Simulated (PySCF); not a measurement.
Gas-phase reaction: ethylsilane + 2 C₃H₄ (cyclic) → (CH₃)₃SiH + C₅H₆ (cyclopentadiene)

Energies from PySCF (xtb for GFN2), thermal terms from the rigid-rotor harmonic-oscillator model, ideal gas at 1 bar. † marks an energy on the PBE0/def2-TZVP geometry and frequencies; other levels use their own. MP2 and CCSD(T) freeze the core. 6-31G* has spherical d functions here. All species are closed-shell singlets. B3LYP is the form with VWN-RPA correlation. MP2 isn't extrapolated to the basis-set limit; its ΔH°(298 K) is -523.5 kJ in def2-SVP and -553.8 kJ in def2-TZVPP. CCSD(T) isn't extrapolated to the basis-set limit. The harmonic model lacks anharmonicity and excited electronic states, which grow with temperature; levels with a mode under 35 cm⁻¹ are left out. Internal rotation in ethylsilane, (CH₃)₃SiH is treated as a harmonic vibration of one conformer, which makes the entropy rough. Warning, point group unlike the PBE0 one: C₅H₆ (cyclopentadiene) (GFN2-xTB).

| level | ΔE electronic, kJ | ΔH°(298 K), kJ | ΔS°(298 K), J/K | ΔG°(1800 K), kJ |
|---|---|---|---|---|
| B3LYP/6-31G* | -543 | -522 | -178 | -215 |
| B3LYP/def2-TZVP† | -542 | -522 | -178 | -216 |
| CCSD(T)/def2-SVP† | -535 | -515 | -178 | -210 |
| GFN2-xTB | -445 | -422 | -164 | -137 |
| HF/6-31G* | -549 | -529 | -179 | -222 |
| HF/def2-TZVP† | -542 | -522 | -178 | -216 |
| MP2/def2-TZVPP† | -574 | -554 | -178 | -248 |
| PBE/def2-SVP | -536 | -516 | -177 | -214 |
| PBE/def2-TZVP† | -545 | -525 | -178 | -220 |
| PBE0/def2-TZVP | -561 | -541 | -178 | -235 |
| ωB97X-V/def2-TZVP† | -557 | -537 | -178 | -231 |
ΔH° is lowest at MP2/def2-TZVPP† and highest at GFN2-xTB. No reference value is set beside these.
